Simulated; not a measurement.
Species: acetonitrile, C2H3N, charge 0, multiplicity 1. SMILES: C(#N)C
Geometry: optimised at B3LYP-D3(BJ)/def2-TZVP.

Wanted: vertical triplet-singlet gap, E(triplet) - E(singlet), in eV. Terms: each state is the SCF solution reached for its charge and spin; valence correlation only; spin-orbit terms left out; no dispersion term unless named; 6-31G* and kin with 6d, 5d where marked; non-relativistic; open shells spin-unrestricted. Ab initio and DFT rows: single points at B3LYP-D3(BJ) geometries. Levels can end on unlike triplets.

```
species            coefficient  E at MP2/6-31G*, Eh  E at PBE/def2-TZVPD, Eh
-----------------  -----------  ----------------------------  --------------------------------
charge 0, triplet           +1                    -132.05436                        -132.38584
charge 0, singlet           -1                    -132.33628                        -132.63522
```

 1 Eh = 27.2114 eV.

Question: Compute it at each level from the table.

Answer: 
- MP2/6-31G*: the sum of coefficient times E is 0.28192 Eh, or 7.671 eV. Result: 7.67 eV.
- PBE/def2-TZVPD: the sum of coefficient times E is 0.24938 Eh, or 6.786 eV. Result: 6.79 eV.
